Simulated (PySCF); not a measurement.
C3H7NS.
Cartesian coordinates in Å at the PBE0-D3(BJ)/def2-SVP level; atoms count from 1:
```
atom  x, y, z in Å
C1     1.8464   -0.1624   -0.0932
N2     0.4386    0.1285   -0.0624
C3    -0.4883   -0.5555    0.6344
C4    -1.8825   -0.0067    0.4823
S5    -0.1648   -1.8676    1.5863
H6     2.4360    0.6812    0.3007
H7     2.0149   -1.0451    0.5393
H8     2.1838   -0.3820   -1.1188
H9     0.1134    0.9156   -0.6113
H10   -2.5979   -0.6570    0.9954
H11   -2.1602    0.0689   -0.5823
H12   -1.9439    1.0040    0.9193
```

Hirshfeld charges (e) from the PBE0/pcSseg-1 density (PySCF), one withheld:

```
atom       bonded to   charge
  C1     N2 H6 H7 H8  -0.0628
  N2        C1 C3 H9        ?
  C3        N2 C4 S5  +0.0778
  C4  C3 H10 H11 H12  -0.1203
  S5              C3  -0.2387
  H6              C1  +0.0490
  H7              C1  +0.0361
  H8              C1  +0.0492
  H9              N2  +0.1387
 H10              C4  +0.0496
 H11              C4  +0.0482
 H12              C4  +0.0507
```

Q: What is the charge on N2?

A: The charges add up to the total charge, 0. The others sum to +0.0775, which leaves -0.0775 e for N2 (nitrogen bound to a thiocarbonyl carbon); the computed value is -0.0772, the difference coming from rounding and the integration grid.

Q: Add each hydrogen's charge to the atom that carries it.

A: C1 +0.0715, N2 +0.0615, C4 +0.0282. Atoms without hydrogen keep their charges.

Q: Across which bond do the charges differ most?

A: C3–S5: +0.0778 on C3 against -0.2387 on S5, a difference of 0.3165 e. The lower charge is on the more electronegative element of the two (Pauling values: S 2.58, C 2.55).

Q: Take the bonds between elements whose Pauling electronegativities differ by more than 0.25. In how many does the more electronegative atom carry the lower charge?

A: In 9 of 9.

Q: How much positive and how much negative charge does this set hold in all?

A: +0.4993 e on 8 atoms and -0.4990 e on 4.

The Hirshfeld scheme weights the molecular density at each point by an atom's share of the summed free-atom densities. One conformer (not necessarily the lowest) at the PBE0-D3(BJ)/def2-SVP geometry, without solvent, vibrations or thermal averaging.

The PBE0/pcSseg-1 NMR shielding run behind this (12 atoms in its input) needed 11 s of wall time on one thread (processor not recorded).
